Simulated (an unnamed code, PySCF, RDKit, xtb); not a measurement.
# CPS: a search for the lowest isomer, part 2 of 2

Only the formula CPS is given (odd number of electrons). Aim: find the structure of lowest free energy at 298.15 K, then its properties.

xtb, the unnamed code and PySCF; isolated molecules.

## (14) Electronic excitations (TD-CAM-B3LYP/def2-SVPD)

The input, mol.xyz:

```xyz
3

C      0.000000     0.000000    -0.010299
P      0.000000     0.000000     1.608665
S      0.000000     0.000000    -1.598366
```

The input, run.py:

```python
from pyscf import gto, dft, tdscf

mol = gto.M(
    atom='mol.xyz',
    basis='def2-svpd',
    max_memory=1860,
    verbose=3,
    spin=1,
)

mf = dft.UKS(mol, xc='cam-b3lyp')
mf = mf.density_fit(auxbasis='def2-universal-jkfit')
mf.max_cycle = 100
mf.grids.level = 2
mf.kernel()
if not mf.converged:
    mf = mf.newton().run(mf.mo_coeff, mf.mo_occ)

energy = mf.e_tot
print('Final energy', energy)

td = tdscf.TDA(mf)
td.nstates = 5
td.kernel()
td.analyze()
roots = td.e * 27.211386
osc = td.oscillator_strength()
print('state   eV      nm      f')
for i, (w, f) in enumerate(zip(roots, osc), 1):
    print('%3d %9.4f %8.1f %9.5f' % (i, w, 1239.842 / w, f))
```

On the command line:

```bash
OMP_NUM_THREADS=1 python run.py
```

The log of the run:

```text
WARN: HOMO -0.245997961618859 >= LUMO -0.24599796161886

converged SCF energy = -777.321261906867  <S^2> = 0.78504009  2S+1 = 2.0347384
Final energy -777.3212619068665
Excitation energies (eV)
[0.10167935 2.78069152 2.95989822 3.32024498 3.53507052]

** Excitation energies and oscillator strengths **
state   eV      nm      f
  1    0.1017  12193.6   0.00000
  2    2.7807    445.9   0.00017
  3    2.9599    418.9   0.00000
  4    3.3202    373.4   0.00000
  5    3.5351    350.7   0.00237
```

The roots found:

```tsv
excited state	energy (eV)	strength
1	0.102	0.0000
2	2.781	0.0002
3	2.960	0.0000
4	3.320	0.0000
5	3.535	0.0024
```

## (15) The cation at the same geometry (PBE0/def2-TZVPD)

The input, input.yaml:

```yaml
crystal:
  periodic: [false, false, false]
  atoms:
    - symbol: C
      position_ang: [0.000000, 0.000000, -0.010299]
    - symbol: P
      position_ang: [0.000000, 0.000000, 1.608665]
    - symbol: S
      position_ang: [0.000000, 0.000000, -1.598366]
basis:
  gaussian:
    orbitals: def2-TZVPD
total_charge: 1
hamiltonian:
  xc: {name: PBE0}
```

On the command line:

```bash
dft run input.yaml --threads 1 --pin off --max-ram 2610MiB --events-out events.jsonl --progress --plain --runs-dir runs
```

The log of the run:

```text
Warning: RAYON_NUM_THREADS=1 ignored (pool sized by the plan → 1); use --threads N
[... 2 set-up lines as earlier in the session ...]
  parameter a = 0.25
  parameter kappa = 0.804
  parameter beta = 0.06672455060314922
  exchange = (1 - a)*pbe_x(kappa = kappa, mu = beta*pi^2/3) + a*exact_x
  correlation = pbe_c(beta = beta)
781 factors; their error is unknown
mean field evaluation 1: about -21128.7036 eV, gradient 7.4e1 eV
mean field evaluation 2: about -21092.3025 eV, gradient 1.2e2 eV
mean field evaluation 4: about -21137.7190 eV, gradient 3.4e1 eV
mean field evaluation 8: about -21141.7216 eV, gradient 2.9e-2 eV
mean field evaluation 16: about -21141.6171 eV, gradient 7.6e0 eV
mean field -21141.78303046 eV, -776.9461959541 hartree, gradient 6.6e-5 eV, S^2 0.000000; 2 other end points of the search recorded, 0 dependent functions left out
reference -21141.78305383 eV, -776.9461968129 hartree; 18, 18 occupied and 108, 108 virtual orbitals, 781 factors
Total energy: -21141.78305383 eV, -776.9461968129 hartree
```

Run time: 4.8 s. Hardware: 1 thread of Arm Neoverse V1, shared host.

Difference from the parent: 9.83 eV. Only this spin of the product was run; a higher spin can lie lower.

## (16) The anion at the same geometry (PBE0/def2-TZVPD)

The input, input.yaml:

```yaml
crystal:
  periodic: [false, false, false]
  atoms:
    - {symbol: C, position_ang: [0.000000, 0.000000, -0.010299]}
    - {symbol: P, position_ang: [0.000000, 0.000000, 1.608665]}
    - {symbol: S, position_ang: [0.000000, 0.000000, -1.598366]}
basis:
  gaussian: {orbitals: def2-TZVPD}
hamiltonian: {xc: {name: PBE0}}
total_charge: -1
scf: {lower_state_search: "off"}
```

On the command line:

```bash
dft run input.yaml --threads 1 --pin off --max-ram 2610MiB --events-out events.jsonl --progress --plain --runs-dir runs
```

The log of the run, cut to the lines that bear on the results:

```text
Warning: RAYON_NUM_THREADS=1 ignored (pool sized by the plan → 1); use --threads N
[... 2 set-up lines as earlier in the session ...]
[...]
781 factors; their error is unknown
[...]
mean field -21154.27709787 eV, -777.4053444629 hartree, gradient 1.7e-6 eV, S^2 0.000000; 0 other end points of the search recorded, 0 dependent functions left out
reference -21154.27713152 eV, -777.4053456995 hartree; 19, 19 occupied and 107, 107 virtual orbitals, 781 factors
Total energy: -21154.27713152 eV, -777.4053456995 hartree
Checks for a lower state left out: stability, starts, cluster_reference, orbital_swaps, neighbouring_geometries, increment
```

It took 1.8 s on 1 thread of Arm Neoverse V1, shared host.

Parent less the species with the added electron: 2.66 eV.

## (17) The quartet at the same geometry (PBE0/def2-TZVPD)

input.yaml: that of step 16 with these lines changed.

```diff
@@ -7,5 +7,8 @@
 basis:
-  gaussian: {orbitals: def2-TZVPD}
-hamiltonian: {xc: {name: PBE0}}
-total_charge: -1
-scf: {lower_state_search: "off"}
+  gaussian:
+    orbitals: def2-TZVPD
+magnetization:
+  spin_polarized: true
+  initial_magnetization: 3
+hamiltonian:
+  xc: pbe0
```

On the command line:

```bash
dft run input.yaml --threads 1 --pin off --max-ram 2610MiB --events-out events.jsonl --progress --plain --runs-dir runs
```

The log of the run, cut to the lines that bear on the results:

```text
Warning: RAYON_NUM_THREADS=1 ignored (pool sized by the plan → 1); use --threads N
[... 7 set-up lines as earlier in the session ...]
781 factors; their error is unknown
mean field evaluation 1: about -21142.9127 eV, gradient 3.6e1 eV
mean field evaluation 2: about -21126.8000 eV, gradient 6.0e1 eV
mean field evaluation 4: about -21148.6116 eV, gradient 7.2e0 eV
mean field evaluation 8: about -21148.9557 eV, gradient 1.2e-1 eV
mean field evaluation 16: about -21149.0176 eV, gradient 3.4e-4 eV
mean field -21149.01764310 eV, -777.2120630647 hartree, gradient 6.7e-5 eV, S^2 3.780568; 0 other end points of the search recorded, 0 dependent functions left out
reference -21149.01768281 eV, -777.2120645241 hartree; 20, 17 occupied and 106, 109 virtual orbitals, 781 factors
Total energy: -21149.01768281 eV, -777.2120645241 hartree
```

It took 5.7 s on 1 thread of Arm Neoverse V1, shared host.

It lies 2.60 eV above the doublet.

## (18) Stability of the SCF solution (PBE0/def2-SVP)

The input, job.py:

```python
# P#C[S]
from pyscf import gto, dft

mol = gto.M(
    atom='''
C    0.000000   0.000000  -0.010299
P    0.000000   0.000000   1.608665
S    0.000000   0.000000  -1.598366
''',
    basis='def2-svp',
    verbose=3,
    charge=0,
    spin=1,
    max_memory=1860,
)

ks = dft.UKS(mol)
ks.xc = 'pbe0'
ks = ks.density_fit(auxbasis='def2-universal-jkfit')
ks.grids.level = 3
ks.max_cycle = 100
ks.kernel()
if not ks.converged:
    ks = ks.newton().run(ks.mo_coeff, ks.mo_occ)

e_final = ks.e_tot
print('E = %.10f Eh' % e_final)
mo_i, mo_e, stable_i, stable_e = ks.stability(internal=True, external=True, return_status=True)
print('stable: internal', stable_i, 'external', stable_e)
```

On the command line:

```bash
OMP_NUM_THREADS=1 python job.py
```

The log of the run:

```text
WARN: HOMO -0.244609520644977 >= LUMO -0.244609520644977

converged SCF energy = -777.010586649644  <S^2> = 0.77460586  2S+1 = 2.0244563
E = -777.0105866496 Eh
<class 'pyscf.df.df_jk.DFUKS'> wavefunction is stable in the internal stability analysis
<class 'pyscf.df.df_jk.DFUKS'> wavefunction is stable in the real -> complex stability analysis
<class 'pyscf.df.df_jk.DFUKS'> wavefunction has an UHF/UKS -> GHF/GKS instability
stable: internal True external False
```

The stability test raises a flag; for an open shell a flag towards a general spinor solution can be the free rotation of the spin.

## (19) Summary of results

What follows sums up all 2 parts.

| quantity | value |
| --- | --- |
| lowest structure found | P#C[S], doublet, C∞v |
| next finalist | [C]1=PS1, doublet, 31.0 kcal/mol higher in G |
| share at equilibrium, among the finalists | 100.0 % |
| funnel | 6 starts, 3 minima at GFN2-xTB, 3 screening runs, 3 relaxed, 3 ranked |
| harmonic wavenumbers, lowest and highest (B3LYP/6-31G*) | 313 and 1322 cm⁻¹ |
| rotational constants, same geometry | 0.104 cm⁻¹ |
| dipole moment (PBE0/def2-TZVPD) | 0.15 D |
| HOMO energy (highest over α and β) (PBE0/def2-TZVPD) | -6.65 eV |
| LUMO energy (lowest over α and β) (PBE0/def2-TZVPD) | -4.60 eV |
| lowest excitation (TD-CAM-B3LYP/def2-SVPD) | 0.10 eV (f = 0.000) |
| vertical ionisation energy (to the singlet cation) | 9.83 eV |
| vertical electron affinity | 2.66 eV |
| vertical quartet less doublet | +2.60 eV |

`P#C[S]` comes out lowest. The margin of 31.0 kcal/mol over the next finalist is beyond the usual error of the last level; it says nothing of structures that weren't ranked. GFN2-xTB, HF/STO-3G, r2SCAN-D4/def2-SVP, B3LYP/6-31G*, HF/def2-TZVPP and MP2/def2-TZVPP already put its bonding pattern lowest among the structures in one piece. A large T1 diagnostic among the finalists warns that one reference determinant may not suffice. It concerns: the winner; the finalist [C]1=PS1 (doublet); the finalist [C][S][P] ‡ (doublet). The lowest root, under 0.4 eV, can be the other component of a degenerate ground state rather than an excitation. The stability test raises a flag; for an open shell a flag towards a general spinor solution can be the free rotation of the spin. The search is not exhaustive (a finite list of starts, one conformer a finalist), so a lower isomer can't be ruled out.

‡ marks the bonded skeleton alone, with all bonds drawn single: no Lewis structure was assigned that passes a check against the bond lengths.
